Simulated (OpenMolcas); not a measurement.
**B2 (SMILES B#B): a chain of runs**

Aim: the energy (ROHF/3-21G), then the energy (CASSCF(8,8)/3-21G) of B2. 

Program for the calculation: OpenMolcas 26.06.

3 further runs of the same task are left out: 3 set aside as unsound or not needed.

## Step 1: The system as given

The species is B2 (2 atoms), meant as a triplet with charge 0. As SMILES, `B#B`. The B1–B2 distance was set to 2.459 Å, away from the relaxed value.

Bond lengths: B1–B2 2.459 Å.

## Step 2: The energy at ROHF/3-21G (run 1)

Contents of coord.xyz:

```xyz
2

B      0.000000     0.000000    -1.053880
B      0.000000     0.000000     1.405120
```

Contents of step1.inp:

```
* B2 Hartree-Fock

&GATEWAY
  BasLib=$CurrDir
  Coord=coord.xyz
  Basis=3-21G
  Group=NoSym

&SEWARD

&SCF
  UHF
  Spin=3
  PrOrbitals=1 1

&RASSCF
  FileOrb=$Project.UnaOrb
  Spin=3
  Nactel=2 0 0
  Inactive=4
  Ras2=2
  OutOrbitals=Canonical
  OrbListing=Nothing
```

The basis set 3-21G is read from a file made from the Basis Set Exchange's data (not shown).

Started as:

```sh
$ export MOLCAS_MEM=1860
$ pymolcas step1.inp > step1.log
```

Log:

```text
--- Start Module: gateway ---
[...]
--- Stop Module: gateway /rc=_RC_ALL_IS_WELL_ ---
[...]
      Basis functions           18
[...]
--- Start Module: scf ---
[...]
       Convergence after  20 Iterations
[...]
::    Total SCF energy                                -48.7865154204
[...]
      Total spin, S                                     1.0185246066
[...]
--- Stop Module: scf /rc=_RC_ALL_IS_WELL_ ---
--- Start Module: rasscf ---
[...]
      Number of active orbitals                  2
[...]
      Spin quantum number                      1.0
[...]
      Active orbitals                            2
[...]
      Number of CSFs                             1
[...]
      Number of root(s) required                 1
[...]
      Convergence after 10 iterations
[...]
      printout of CI-coefficients larger than  0.05 for root  1
      energy=     -48.779304
      conf/sym  11     Coeff  Weight
             1  uu   1.00000 1.00000
      Natural orbitals and occupation numbers for root  1
      sym 1:   1.000000   1.000000
      ************************************************************************************************************************
      *                                                    Final results                                                     *
[...]
::    RASSCF root number  1 Total energy:    -48.77930416
[...]
      Total electronic charge=   10.000000
      Total            charge=   -0.000000
[...]
      Dipole Moment (debye):
      Origin of the operator (angstrom)=    0.0000    0.0000    0.1756
                   X= -9.6600E-15               Y= -3.2855E-14               Z=  6.5822E-14           Total=  7.4198E-14
      Quadrupole Moment (debye*angstrom):
[...]
--- Stop Module: rasscf /rc=_RC_ALL_IS_WELL_ ---
[...]
```

Wall time 2.5 s (1 thread of Arm Neoverse V1, shared host); peak memory 0.37 GiB.

## Step 3: A single-point energy at CASSCF(8,8)/3-21G (run 2)

coord.xyz is that of step 2.

Contents of step2.inp:

```
>>> EXPORT MOLCAS_PRINT=2

&gateway
 baslib=$CurrDir
 coord=coord.xyz
 basis=3-21G
 group=NoSym

&seward

&rasscf
 fileorb=$CurrDir/step1.RasOrb
 alter=1
 1 2 10
 spin=3
 nactel=8 0 0
 inactive=1
 ras2=8
 orblisting=Nothing
```

The basis set 3-21G is read from a file made from the Basis Set Exchange's data (not shown).

Started as:

```sh
$ export MOLCAS_MEM=1860
$ pymolcas step2.inp > step2.log
```

Log:

```text
--- Start Module: gateway ---

                                              &GATEWAY

                       available to each process: 1.9 GB of memory, 1 thread

 Basis Set     1 Label: B.3-21G
 Basis set is read from library:.
 basistype.tbl is not found

++    Symmetry information:
      ---------------------

                    Character Table for C1

                             E
                    a        1  x, y, xy, Rz, z, xz, Ry, yz, Rx, I
--

++    Basis set information:
      ----------------------

      Basis set label: B.3-21G.........

      Electronic valence basis set:
      ------------------
      Associated Effective Charge   5.000000 au
      Associated Actual Charge      5.000000 au
      Nuclear Model: Point charge

      Shell  nPrim  nBasis  Cartesian Spherical Contaminant
         s       6       3        X
         p       3       2        X
--

++    Molecular structure info:
      -------------------------

                    ************************************************
                    **** Cartesian Coordinates / bohr, angstrom ****
                    ************************************************

[... 54 lines left out ...]
      Nuclear repulsion energy =    5.38000417
[... 76 lines left out ...]
 ###    WARNING: Large orbital rotation.                                     ###
[... 3 lines left out ...]
 ###    WARNING: Large orbital rotation.                                     ###
[... 3 lines left out ...]
 ###    WARNING: Large orbital rotation.                                     ###
[... 3 lines left out ...]
 ###    WARNING: Large orbital rotation.                                     ###
[... 3 lines left out ...]
 ###    WARNING: Large orbital rotation.                                     ###
[... 3 lines left out ...]
 ###    WARNING: Large orbital rotation.                                     ###
[... 3 lines left out ...]
        No convergence in the CI section: MAXJT will be increased to                    36
[... 3 lines left out ...]
      Molecular orbital  10 of symmetry 1 MO space 3  weight is    0.491347
[... 3 lines left out ...]
 ###    ERROR: Rasscf and CI energies differ.                                ###
[... 5 lines left out ...]
 Severe convergence problems. Maybe the active
[... 12 lines left out ...]
      Note: transformation to natural orbitals
      has been made, which may change the order of the CSFs.

      printout of CI-coefficients larger than  0.05 for root  1
      energy=     -45.886093
      conf/sym  11111111     Coeff  Weight
             2  222u0u00   0.68776 0.47301
             3  222u00u0   0.15503 0.02403
             4  222u000u  -0.25156 0.06328
[... 27 lines of this table left out ...]
           241  u2200uud   0.05959 0.00355

      Natural orbitals and occupation numbers for root  1
      sym 1:   1.992346   1.999692   1.999980   0.999023   0.000189   1.001034   0.006031   0.001705

      ************************************************************************************************************************
      *                                                    Final results                                                     *
      ************************************************************************************************************************

      Average orbitals are written to the RASORB file
 ###############################################################################
 ###    Location: get_dArray                                                 ###
 ###    Data not defined: Last energies                                      ###
 ###############################################################################

--- Stop Module: rasscf /rc=-6 ---
--- Module rasscf spent 1 second ---

.########################.
.# Non-zero return code #.
.########################.

    Timing: Wall=2.02 User=1.57 System=0.44
```

It took 2.2 s on 1 thread of Arm Neoverse V1, shared host; peak memory 0.37 GiB.

The run ended with an error.

## Step 4: Outcome

| quantity | value |
| --- | --- |
| run 1, ROHF/3-21G: total energy | -48.77930 Eh |
| run 1, ROHF/3-21G: dipole moment | 0.00 D |
| run 2, CASSCF(8,8)/3-21G | no result (crashed) |

What this shows: 1 of the 2 runs did not end normally.
